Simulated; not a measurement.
C2H6O, charge -1, doublet, at the geometry of the source list (a state made from the parent by changing its charge; the spin is typed, not shown lowest) (a gas-phase anion, which may not be bound at this level); HF/def2-SVP.

This input is right and runs as meant.

Input for the program:
Input:
```yaml
crystal:
  periodic: [false, false, false]
  atoms:
    - {symbol: C, position_ang: [-0.86930000, 0.22680000, 0.20460000]}
    - {symbol: C, position_ang: [0.39090000, -0.35480000, -0.42720000]}
    - {symbol: O, position_ang: [1.55550000, 0.35850000, -0.07850000]}
    - {symbol: H, position_ang: [-1.74190000, -0.32460000, -0.13350000]}
    - {symbol: H, position_ang: [-0.98010000, 1.27070000, -0.07670000]}
    - {symbol: H, position_ang: [-0.81650000, 0.16210000, 1.29060000]}
    - {symbol: H, position_ang: [0.49360000, -1.41380000, -0.14560000]}
    - {symbol: H, position_ang: [0.33390000, -0.29170000, -1.51610000]}
    - {symbol: H, position_ang: [1.63380000, 0.36670000, 0.88230000]}
basis:
  gaussian:
    orbitals: def2-SVP
hamiltonian:
  xc: hf
total_charge: -1
magnetization: {spin_polarized: true, initial_magnetization: 1}
```

It converges to -153.80138 Eh.

Edit:
```diff
 total_charge: -1
-magnetization: {spin_polarized: true, initial_magnetization: 1}
+magnetization: {spin_polarized: true, initial_magnetization: 3}
```

Problem. What does the program do after this edit?

Solution. 3 unpaired electrons were typed, another state of the same parity. The run ends without an error, but with the wrong result: -153.55719 Eh against -153.80138 Eh for the correct input (153.2 kcal/mol). Signs: <S^2> 3.76 in place of 0.75.

Edit:
```diff
 magnetization: {spin_polarized: true, initial_magnetization: 1}
+kpoints:
+  mp_grid: {grid: [1, 1, 1]}
```

Problem. Predict the outcome of the edited job.

Solution. A plane-wave key was typed in a Gaussian-basis run. The program stops before any SCF cycle: `Error: invalid value for 'basis.gaussian': such a run doesn't read kpoints; remove what it names`.

Edit:
```diff
 magnetization: {spin_polarized: true, initial_magnetization: 1}
+accuracy: tight
```

Problem. Predict the outcome of the edited job.

Solution. accuracy has a value that isn't offered. The program stops before any SCF cycle: `Error: YAML parse error: error: line 20 column 1: unknown variant 'tight', expected one of low, medium, high`.
